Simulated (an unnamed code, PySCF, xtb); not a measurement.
Homolysis of single bonds, series allenyl-X. All species are isolated molecules in the gas phase. One relaxed conformer stands for each flexible species; it need not be the lowest. Strings in code marks are SMILES.

Quantity: homolytic bond dissociation enthalpy at 298 K (no spin–orbit term), in kcal/mol. The restricted reference of `C=C=CCl` and `C=C=CBr` is unstable towards unrestricted orbitals. Thermal and zero-point terms are GFN2-xTB rigid-rotor harmonic values (xtb).

Level 1: B3LYP/3-21G // B3LYP-D3(BJ)/def2-TZVP (PySCF)
Level 2: B3LYP/6-31G* // B3LYP-D3(BJ)/def2-TZVP (PySCF)
Level 3: PBE/6-31G* // B3LYP-D3(BJ)/def2-TZVP (PySCF)
Level 4: HF/def2-TZVPP // B3LYP-D3(BJ)/def2-TZVP (unnamed code)

```json
[
 {"species": "C–Se bond of `C=C=C[SeH]`, giving `[CH]=C=C` and `[SeH]`", "level 1": "57.4", "level 2": "53.0", "level 3": "60.4", "level 4": "21.8"},
 {"species": "C–C bond of `C=C=CCO`, giving `[CH2]O` and `[CH]=C=C`", "level 1": "73.7", "level 2": "74.5", "level 3": "79.2", "level 4": "46.6"},
 {"species": "C–O bond of `C=C=CO`, giving `[CH]=C=C` and `[OH]`", "level 1": "83.2", "level 2": "84.8", "level 3": "93.7", "level 4": "42.1"},
 {"species": "C–Cl bond of `C=C=CCl`, giving `[CH]=C=C` and `[Cl]`", "level 1": "57.3", "level 2": "68.7", "level 3": "77.0", "level 4": "35.0"},
 {"species": "C–O bond of `C=C=CCO`, giving `[CH2]C=C=C` and `[OH]`", "level 1": "75.9", "level 2": "77.5", "level 3": "84.2", "level 4": "39.6"},
 {"species": "C–O bond of `C=C=COC`, giving `C[O]` and `[CH]=C=C`", "level 1": "72.6", "level 2": "71.6", "level 3": "78.4", "level 4": "33.6"},
 {"species": "C–S bond of `C=C=CSC`, giving `C[S]` and `[CH]=C=C`", "level 1": "51.3", "level 2": "59.6", "level 3": "67.2", "level 4": "29.8"},
 {"species": "C–Br bond of `C=C=CBr`, giving `[Br]` and `[CH]=C=C`", "level 1": "58.0", "level 2": "58.8", "level 3": "66.8", "level 4": "25.1"}
]
```
